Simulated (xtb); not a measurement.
C₄H₉ (isobutyl), charge +1, singlet, at the GFN2-xTB geometry of the isobutyl anion, not relaxed after the two electrons were removed.

Here is a job for xtb.
```
$ xtb mol.xyz --gfn 2 --chrg 1 --uhf 0 --json

# file mol.xyz
13

C      0.00360706     0.07275878     0.35852744
H      0.01413019    -0.02455558     1.49184561
C      0.00197210     1.48905250    -0.21294948
H     -0.87836911     2.02265113     0.26479170
H      0.89409793     2.01789160     0.24792523
C      1.24251803    -0.68650164    -0.13018073
H      1.27251834    -0.67330054    -1.21910898
H      2.14853428    -0.20354655     0.23586489
H      1.24765967    -1.73021109     0.20964392
C     -1.24843893    -0.67981278    -0.10647724
H     -1.29908454    -0.66639513    -1.19463808
H     -1.25271749    -1.72349693     0.23343705
H     -2.14471882    -0.19201806     0.27671870
```

**Question.** Predict the total energy from GFN2-xTB (xtb).

**Answer.** -12.5575 Eh

**Question.** Give the HOMO-LUMO gap at the level GFN2-xTB.

**Answer.** 0.64 eV

**Question.** What is the computed partial charges in atom order (GFN2-xTB)?

**Answer.** C1 0.00, H2 0.26, C3 0.04, H4 0.17, H5 0.17, C6 -0.14, H7 0.12, H8 0.09, H9 0.10, C10 -0.14, H11 0.12, H12 0.10, H13 0.09
